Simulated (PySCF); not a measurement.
# HF/ma-def2-SVP (max memory mb 1860) run of NH3 (SMILES N)

Aim: the vertical singlet–triplet gap of NH3 at HF/ma-def2-SVP (max memory mb 1860), from 2 runs. Input form: a Python script.

The results are computed with PySCF 2.14.0.

## Step 1: Starting point

The species is NH3 (4 atoms), meant as a singlet with charge 0. As SMILES, `N`. Geometry: relaxed at PBE0-D4/def2-TZVP.

Bond lengths: N1–H2 1.013 Å, N1–H3 1.013 Å, N1–H4 1.013 Å. Angles: H2–N1–H3 107.1°, H2–N1–H4 107.1°, H3–N1–H4 107.1°.

## Step 2: A single-point energy at HF/ma-def2-SVP (max memory mb 1860)

The input, job.py:

```python
from pyscf import gto, scf

system = gto.M(
    atom=[
    ('N', (-0.069910, 0.249470, 0.110930)),
    ('H', (0.490470, -0.301820, 0.749180)),
    ('H', (-0.887480, -0.301940, -0.118910)),
    ('H', (0.466920, 0.354280, -0.741200)),
],
    verbose=3,
    max_memory=1860,
    spin=0,
    basis='ma-def2-svp',
)

mf = scf.RHF(system)
mf.conv_tol = 1e-10
mf.kernel()
if not mf.converged:
    mf = mf.newton().run(mf.mo_coeff, mf.mo_occ)

e_tot = mf.e_tot
print('Final energy', e_tot)
```

Run with:

```console
$ OMP_NUM_THREADS=1 python job.py
```

The log of the run:

```text
converged SCF energy = -56.1373282999933
Final energy -56.13732829999327
```

Run time: 0.48 s. Hardware: 1 thread of Arm Neoverse V2, shared host; peak memory 0.099 GiB.

## Step 3: The triplet

The input, input.py:

```python
from pyscf import gto, scf

system = gto.Mole()
system.atom = '''
N     -0.132111     0.471430     0.209627
H      0.926854    -0.570357     1.415745
H     -1.677094    -0.570584    -0.224707
H      0.882351     0.669492    -1.400665
'''
system.charge = 0
system.basis = 'ma-def2-svp'
system.verbose = 4
system.spin = 2
system.max_memory = 1860
system.unit = 'bohr'
system.build()

calc0 = scf.UHF(system)
calc0.conv_tol = 1e-10
calc0.kernel()
if not calc0.converged:
    calc0 = calc0.newton().run(calc0.mo_coeff, calc0.mo_occ)

energy = calc0.e_tot
print('Final energy', energy)
```

Run with:

```console
$ OMP_NUM_THREADS=1 python input.py
```

The log of the run:

```text
PySCF version 2.14.0

[INPUT] num. atoms = 4
[INPUT] num. electrons = 10
[INPUT] charge = 0
[INPUT] spin (= nelec alpha-beta = 2S) = 2
[INPUT] symmetry False subgroup None
[INPUT] Mole.unit = bohr
[INPUT] Symbol           X                Y                Z      unit          X                Y                Z       unit  Magmom
[INPUT]  1 N     -0.069910130512   0.249470012544   0.110929831194 AA   -0.132111000000   0.471430000000   0.209627000000 Bohr   0.0
[INPUT]  2 H      0.490470014650  -0.301819926489   0.749179990474 AA    0.926854000000  -0.570357000000   1.415745000000 Bohr   0.0
[INPUT]  3 H     -0.887479925371  -0.301940049716  -0.118909823534 AA   -1.677094000000  -0.570584000000  -0.224707000000 Bohr   0.0
[INPUT]  4 H      0.466920041232   0.354279909293  -0.741199998133 AA    0.882351000000   0.669492000000  -1.400665000000 Bohr   0.0

nuclear repulsion = 11.9495395124567
number of shells = 14
number of NR pGTOs = 40
number of NR cGTOs = 24
basis = ma-def2-svp
ecp = {}

******** <class 'pyscf.scf.uhf.UHF'> ********
method = UHF
initial guess = minao
damping factor = 0
level_shift factor = 0
DIIS = <class 'pyscf.scf.diis.CDIIS'>
diis_start_cycle = 1
diis_space = 8
diis_damp = 0
SCF conv_tol = 1e-10
SCF conv_tol_grad = None
SCF max_cycles = 50
direct_scf = True
direct_scf_tol = 1e-13
number electrons alpha = 6  beta = 4
Set gradient conv threshold to 1e-05
init E= -55.9873944183107
[... the frontier-level lines of each cycle are left out ...]


cycle= 1 E= -55.8711334339877  delta_E= 0.116  |g|= 0.294  |ddm|= 5.92
cycle= 2 E= -55.9168621335924  delta_E= -0.0457  |g|= 0.131  |ddm|= 1.73
cycle= 3 E= -55.9245501688973  delta_E= -0.00769  |g|= 0.0264  |ddm|= 0.235
cycle= 4 E= -55.9253615429974  delta_E= -0.000811  |g|= 0.00895  |ddm|= 0.14
cycle= 5 E= -55.925511595711  delta_E= -0.00015  |g|= 0.00387  |ddm|= 0.0637
cycle= 6 E= -55.9255444544966  delta_E= -3.29e-05  |g|= 0.00128  |ddm|= 0.0483
cycle= 7 E= -55.9255476228865  delta_E= -3.17e-06  |g|= 0.000281  |ddm|= 0.0169
cycle= 8 E= -55.9255477340019  delta_E= -1.11e-07  |g|= 3.56e-05  |ddm|= 0.00197
cycle= 9 E= -55.9255477377725  delta_E= -3.77e-09  |g|= 1.34e-05  |ddm|= 0.000422
cycle= 10 E= -55.9255477387451  delta_E= -9.73e-10  |g|= 5.8e-06  |ddm|= 0.00025
cycle= 11 E= -55.9255477389294  delta_E= -1.84e-10  |g|= 2.34e-06  |ddm|= 0.000131
cycle= 12 E= -55.9255477389504  delta_E= -2.1e-11  |g|= 3.23e-07  |ddm|= 5.88e-05
Extra cycle  E= -55.9255477389504  delta_E= 1.42e-14  |g|= 1.55e-07  |ddm|= 4.25e-06
converged SCF energy = -55.9255477389504  <S^2> = 2.0068951  2S+1 = 3.0045932
Final energy -55.92554773895037
```

Wall time 0.5 s (1 thread of Arm Neoverse V2, shared host); peak memory 0.1 GiB.

## Step 4: Results


| quantity | value |
| --- | --- |
| singlet: total energy | -56.13733 Eh |
| singlet: dipole moment | 1.96 D |
| singlet: HOMO energy | -11.66 eV |
| singlet: LUMO energy | 2.84 eV |
| singlet: HOMO–LUMO gap | 14.51 eV |
| triplet: total energy | -55.92555 Eh |
| triplet: dipole moment | 1.56 D |
| triplet: HOMO energy (highest over α and β) | -3.73 eV |
| triplet: LUMO energy (lowest over α and β) | -1.09 eV |
| triplet: ⟨S²⟩ | 2.007 |
| vertical energy of the triplet above the singlet | 5.763 eV |

**Reading.** At this shape the triplet lies 5.76 eV (133 kcal/mol) above the singlet.
